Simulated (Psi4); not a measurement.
C4H5, charge -1, singlet, at a GFN2-xTB geometry (a gas-phase anion, which may not be bound at this level). Base run: R2SCAN/6-31G run with Psi4 1.11.

The Psi4 input:
```
memory 2 GB

molecule mol {
-1 1
C    -0.004777   -0.008469    0.427331
C    -0.001740   -0.769514   -0.833853
C     0.020257    0.754235   -0.884483
C    -0.020486   -0.113090    1.733287
H    -0.907818   -1.268940   -1.192104
H     0.897518   -1.294348   -1.172425
H     0.936283    1.226025   -1.251408
H    -0.873917    1.251501   -1.271141
H    -0.011584    0.906790    2.233392
}

set {
  basis 6-31g
  reference rks
}

energy('r2scan')
print_variables()
```

The base run was repeated with changes; each row names its change, and settings that it needs were set with it.

| change | ΔE vs base (eV) | <S^2> | SCF cycles |
|---|---|---|---|
| base | 0.00 | 0.000 | 10 |
| charge = -1; multiplicity = 5 | 8.95 | 6.011 | 17 |
| charge = -1; multiplicity = 3 | [?] | [?] | 11 |
| reference = unrestricted | 0.00 | 0.000 | 10 |
| charge = -2; multiplicity = 2 | [?] | [?] | 13 |
| charge = 0; multiplicity = 2 | 0.12 | 0.774 | 11 |
| charge = 0; multiplicity = 4 | 4.30 | 3.759 | 10 |
| charge = 1; multiplicity = 1 | 9.45 | 0.000 | 10 |

Problem. Fill in the missing entries.

Solution. 
- charge = -1; multiplicity = 3, ΔE vs base (eV): 2.73
- charge = -1; multiplicity = 3, <S^2>: 2.008
- charge = -2; multiplicity = 2, ΔE vs base (eV): 8.99
- charge = -2; multiplicity = 2, <S^2>: 0.758

Open shells are given as the SCF converged; they aren't shown to be the lowest states, and a large step between rows can be another state.

All states are at the same geometry, so the differences are vertical. Another spin state of an ion may lie lower. Anions depend strongly on diffuse functions, and one that lies above the neutral species isn't bound at this level. A row whose <S^2> is well above S(S+1) is a mixture of spin states.
